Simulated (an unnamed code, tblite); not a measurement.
Isomers of PS₂ (doublet), found by a short tight-binding search and relaxed with PBE-D4/def2-TZVP in the unnamed code.

The xTB rows come from tblite. LC-ωPBE has ω = 0.4 bohr⁻¹. HSE06 is defined as in plane-wave codes, on full-range PBE exchange. Correlated methods freeze 15 core orbitals.

Other spin states were run for one of them alone.

A:

```xyz
3

P    -0.130    0.729   -0.949
S    -0.649    0.213    1.016
S     0.779   -0.942   -0.067
```

B:

```xyz
3

P    -0.495    0.089   -0.157
S     0.486   -1.135   -1.293
S     0.009    1.046    1.450
```

Task: Estimate their order by electronic energy at CCSD(T)/def2-TZVPP, counted from the lowest.

Result: B (0.0) < A (37.5), in kJ/mol.

Task: Do the other levels pick the same lowest one?

Result: All that were run do. Energies above each level's lowest (kJ/mol):

```tsv
level	A	B
GFN1-xTB	101.5	0.0
GFN2-xTB	21.4	0.0
HF/def2-TZVPP	10.1	0.0
PBE-D4/def2-TZVP	45.3	0.0
r2SCAN-D4/def2-TZVP	51.4	0.0
PBE0-D4/def2-TZVP	29.7	0.0
HSE06-D4/def2-TZVP	30.8	0.0
LC-ωPBE/def2-TZVP	8.4	0.0
MP2/def2-TZVPP	41.9	0.0
CCSD/def2-TZVPP	26.7	0.0
CCSD(T)/def2-TZVPP	37.5	0.0
```
Point groups (tolerance 0.1 Å): A C2v, B C2v. Lower isomers may exist.

Cost: 16 timed runs behind this (inputs of 3 atoms) took up to 11 s of wall time each (median 2.6 s), on 1 to 2 threads of Arm Neoverse V1. The hosts were shared, so the times are rough. The unnamed code was a development build.
